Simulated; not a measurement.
Input for the program: R-BLYP/def2-TZVPP on C3H6 (SMILES C=CC).

Input:
```yaml
crystal:
  periodic: [false, false, false]
  atoms:
    - {symbol: C, position_ang: [1.31615681, -0.14073051, 0.42051701]}
    - {symbol: C, position_ang: [0.30486592, 0.35480599, -0.28087394]}
    - {symbol: C, position_ang: [-1.12118485, -0.08069002, -0.16237874]}
    - {symbol: H, position_ang: [1.16579583, -0.92510922, 1.15426275]}
    - {symbol: H, position_ang: [2.32896849, 0.21762011, 0.28867184]}
    - {symbol: H, position_ang: [0.50485712, 1.14040001, -1.00519551]}
    - {symbol: H, position_ang: [-1.49742713, -0.45522885, -1.11882716]}
    - {symbol: H, position_ang: [-1.76476293, 0.75736807, 0.12059414]}
    - {symbol: H, position_ang: [-1.23726929, -0.86843558, 0.58322960]}
basis:
  gaussian:
    orbitals: def2-TZVPP
hamiltonian:
  xc: {name: BLYP}
scf: {lower_state_search: off}
```

Question: What total energy does the run end on?

Answer: -117.8852 hartree.
